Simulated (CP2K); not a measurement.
**PBE/cc-pVTZ run of BOF (SMILES O=BF)**

What is the vertical singlet–triplet gap of BOF at PBE/cc-pVTZ? 

The results are computed with CP2K 2026.2.

6 further runs of the same task are left out: 4 that didn't finish, 2 set aside as unsound or not needed.

## 1. The system as given

BOF: 3 atoms, total charge 0, spin state singlet. As SMILES, `O=BF`. The coordinates come from a PBE0-D4/def2-TZVP relaxation.

Bond lengths: O1–B2 1.206 Å, B2–F3 1.282 Å. Angles: O1–B2–F3 180.0°.

## 2. A single-point energy at PBE/cc-pVTZ

gas.inp reads:

```
&FORCE_EVAL
  METHOD Quickstep
  &DFT
    BASIS_SET_FILE_NAME ./cc_pvtz.basis
    POTENTIAL_FILE_NAME POTENTIAL
    # Quickstep
    &QS
      METHOD GAPW
      EPS_DEFAULT 1.0E-10
    &END QS
    &MGRID
      CUTOFF 280
      REL_CUTOFF 50
      NGRIDS 4
    &END MGRID
    # no periodic images
    &POISSON
      PERIODIC NONE
      POISSON_SOLVER MULTIPOLE
    &END POISSON
    &SCF
      SCF_GUESS ATOMIC
      EPS_SCF 1.0E-06
      MAX_SCF 40
      &OT
        MINIMIZER CG
        PRECONDITIONER FULL_ALL
      &END OT
      &OUTER_SCF
        EPS_SCF 1.0E-06
        MAX_SCF 8
      &END OUTER_SCF
    &END SCF
    # exchange and correlation
    &XC
      &XC_FUNCTIONAL
        &GGA_X_PBE
        &END GGA_X_PBE
        &GGA_C_PBE
        &END GGA_C_PBE
      &END XC_FUNCTIONAL
    &END XC
    &PRINT
      &MOMENTS
        PERIODIC F
        REFERENCE COM
        MAX_MOMENT 1
      &END MOMENTS
      &MO_CUBES
        NLUMO 3
        NHOMO -1
        WRITE_CUBE F
      &END MO_CUBES
      &LOWDIN ON
      &END LOWDIN
      &HIRSHFELD OFF
      &END HIRSHFELD
    &END PRINT
  &END DFT
  &SUBSYS
    # vacuum box
    &CELL
      ABC 9 8.1 8
      PERIODIC NONE
    &END CELL
    &COORD
      O      0.983100    -0.565100     0.479900
      B      0.020300    -0.011600     0.009900
      F     -1.003400     0.576800    -0.489800
    &END COORD
    &TOPOLOGY
      &CENTER_COORDINATES
      &END CENTER_COORDINATES
    &END TOPOLOGY
    &KIND O
      BASIS_SET cc-pVTZ
      POTENTIAL ALL
      LEBEDEV_GRID 194
      RADIAL_GRID 100
    &END KIND
    &KIND B
      BASIS_SET cc-pVTZ
      POTENTIAL ALL
      LEBEDEV_GRID 194
      RADIAL_GRID 100
    &END KIND
    &KIND F
      BASIS_SET cc-pVTZ
      POTENTIAL ALL
      LEBEDEV_GRID 194
      RADIAL_GRID 100
    &END KIND
  &END SUBSYS
&END FORCE_EVAL
&GLOBAL
  PROJECT_NAME gas
  RUN_TYPE ENERGY
  PRINT_LEVEL MEDIUM
&END GLOBAL
```

The run is started by

```
OMP_NUM_THREADS=1 cp2k.psmp gas.inp > gas.out
```

The log of the run:

```text
CP2K| version string:                                       CP2K version 2026.2
[...]
 GLOBAL| Method name                                                        CP2K
[...]
 GLOBAL| Run type                                                         ENERGY
[...]
 DFT| Spin restricted Kohn-Sham (RKS) calculation                            RKS
 DFT| Multiplicity                                                             1
[...]
 DFT| Charge                                                                   0
[...]
 FUNCTIONAL| GGA_X_PBE:
[...]
 FUNCTIONAL| GGA_C_PBE:
[...]
 QS| Method:                                                                GAPW
[...]
 QS| Density cutoff [a.u.]:                                                140.0
[...]
 QS| Relative density cutoff [a.u.]:                                        25.0
[...]
                             - Atoms:                                          3
[...]
                             - Spherical basis functions:                     90
[...]
 Number of electrons:                                                         22
[...]
     1 OT CG       0.15E+00    0.6     0.24355212      -193.2888711745 -1.93E+02
[...]
    21 OT CG       0.29E+00    0.6     0.00000093      -199.8717339596 -4.87E-10
  *** SCF run converged in    21 steps ***
[...]
  Overlap energy of the core charge distribution:               0.00010063930788
  Self energy of the core charge distribution:               -193.72584772147366
  Core Hamiltonian energy:                                    -17.48021645403654
  Hartree energy:                                              32.04423319763707
  Exchange-correlation energy:                                 -9.03585705322601
[...]
                     Mulliken Population Analysis
 #  Atom  Element  Kind  Atomic population                           Net charge
       1     O        1          8.159699                             -0.159699
       2     B        2          4.717087                              0.282913
       3     F        3          9.123214                             -0.123214
 # Total charge                             22.000000                  0.000000
[...]
  Dipole moment [Debye]
    X= -0.1610935E+01 Y=  0.9316363E+00 Z= -0.7916001E+00  Total=      2.0222981
[...]
 WARNING : did not converge in ot_eigensolver
 number of iterations          299  exceeded maximum
 current gradient / target gradient   1.5117369467178621E-004  /    1.0000000000000001E-005
[...]
 HOMO - LUMO gap [eV] :    7.587549
 ENERGY| Total FORCE_EVAL ( QS ) energy [hartree]           -199.871733959576829
[...]
```

Wall time 22 s (1 thread of Arm Neoverse V1, shared host); peak memory 0.38 GiB.

## 3. The triplet, same level

job.inp reads:

```
&GLOBAL
 PROJECT_NAME job
 RUN_TYPE ENERGY
 PRINT_LEVEL MEDIUM
&END GLOBAL

&FORCE_EVAL
 METHOD QUICKSTEP
 &DFT
  BASIS_SET_FILE_NAME ./cc_pvtz.basis
  POTENTIAL_FILE_NAME POTENTIAL
  MULTIPLICITY 3
  LSD T
  &QS
   METHOD GAPW
   EPS_DEFAULT 1.0E-10
  &END QS
  &MGRID
   CUTOFF 280
   REL_CUTOFF 50
   NGRIDS 4
  &END MGRID
  &POISSON
   PERIODIC NONE
   POISSON_SOLVER MULTIPOLE
  &END POISSON
  &SCF
   SCF_GUESS ATOMIC
   EPS_SCF 1.0E-06
   MAX_SCF 40
   &OT
    MINIMIZER CG
    PRECONDITIONER FULL_SINGLE_INVERSE
    LINESEARCH 3PNT
   &END OT
   &OUTER_SCF
    EPS_SCF 1.0E-06
    MAX_SCF 10
   &END OUTER_SCF
  &END SCF
  &XC
   &XC_FUNCTIONAL
    &GGA_X_PBE
    &END GGA_X_PBE
    &GGA_C_PBE
    &END GGA_C_PBE
   &END XC_FUNCTIONAL
  &END XC
  &PRINT
   &MOMENTS
    PERIODIC F
    REFERENCE COM
    MAX_MOMENT 1
   &END MOMENTS
   &MO_CUBES
    NLUMO 5
    NHOMO -1
    WRITE_CUBE F
   &END MO_CUBES
   &LOWDIN ON
   &END LOWDIN
   &HIRSHFELD OFF
   &END HIRSHFELD
  &END PRINT
 &END DFT
 &SUBSYS
  &CELL
   ABC 9 8.1 8
   PERIODIC NONE
  &END CELL
  &COORD
   O      5.493250     3.479050     4.484850
   B      4.530450     4.032550     4.014850
   F      3.506750     4.620950     3.515150
  &END COORD
  &KIND O
   BASIS_SET cc-pVTZ
   POTENTIAL ALL
   LEBEDEV_GRID 194
   RADIAL_GRID 100
  &END KIND
  &KIND B
   BASIS_SET cc-pVTZ
   POTENTIAL ALL
   LEBEDEV_GRID 194
   RADIAL_GRID 100
  &END KIND
  &KIND F
   BASIS_SET cc-pVTZ
   POTENTIAL ALL
   LEBEDEV_GRID 194
   RADIAL_GRID 100
  &END KIND
 &END SUBSYS
&END FORCE_EVAL
```

The run is started by

```
OMP_NUM_THREADS=1 cp2k.psmp -i job.inp -o job.out
```

The log of the run:

```text
CP2K| version string:                                       CP2K version 2026.2
[...]
 GLOBAL| Method name                                                        CP2K
[...]
 GLOBAL| Run type                                                         ENERGY
[...]
 DFT| Spin unrestricted (spin-polarized) Kohn-Sham calculation               UKS
 DFT| Multiplicity                                                             3
[...]
 DFT| Charge                                                                   0
[...]
 FUNCTIONAL| GGA_X_PBE:
[...]
 FUNCTIONAL| GGA_C_PBE:
[...]
 QS| Method:                                                                GAPW
[...]
 QS| Density cutoff [a.u.]:                                                140.0
[...]
 QS| Relative density cutoff [a.u.]:                                        25.0
[...]
                             - Atoms:                                          3
[...]
                             - Spherical basis functions:                     90
[...]
 Number of electrons:                                                         12
[...]
     1 OT CG       0.64E-01    1.2     0.34832458      -188.3683536105 -1.88E+02
[...]
     8 OT CG       0.34E-02    1.2     0.00000083      -199.5869560247 -9.24E-12
  *** SCF run converged in     8 steps ***
[...]
  Overlap energy of the core charge distribution:               0.00010063930788
  Self energy of the core charge distribution:               -193.72584772147366
  Core Hamiltonian energy:                                    -17.48197879695226
  Hartree energy:                                              32.24709570733927
  Exchange-correlation energy:                                 -8.96202745017970
[...]
                     Mulliken Population Analysis
 #  Atom  Element  Kind  Atomic population (alpha,beta) Net charge  Spin moment
       1     O        1         4.181164     3.469118     0.349718     0.712046
       2     B        2         3.287664     2.111137    -0.398801     1.176526
       3     F        3         4.531173     4.419745     0.049082     0.111427
 # Total charge and spin       12.000000    10.000000    -0.000000     2.000000
[...]
  Dipole moment [Debye]
    X=  0.1517707E+00 Y= -0.9845867E-01 Z=  0.8188851E-01  Total=      0.1985804
[...]
 HOMO - LUMO gap [eV] :    0.636505
 ENERGY| Total FORCE_EVAL ( QS ) energy [hartree]           -199.586956024667387
[...]
```

It took 8.1 min on 1 thread of Arm Neoverse V1, shared host; peak memory 0.45 GiB.

## 4. Results

Level: PBE/cc-pVTZ.

| quantity | value |
| --- | --- |
| singlet: total energy | -199.87173 Eh |
| singlet: dipole moment | 2.02 D |
| singlet: HOMO energy | -8.57 eV |
| singlet: LUMO energy | -0.98 eV |
| singlet: HOMO–LUMO gap | 7.59 eV |
| triplet: total energy | -199.58696 Eh |
| triplet: dipole moment | 0.20 D |
| triplet: HOMO energy (highest over α and β) | -2.33 eV |
| triplet: ⟨S²⟩ | 2.002 |
| vertical energy of the triplet above the singlet | 7.749 eV |

**Reading.** At this shape the triplet lies 7.75 eV (748 kJ/mol) above the singlet.
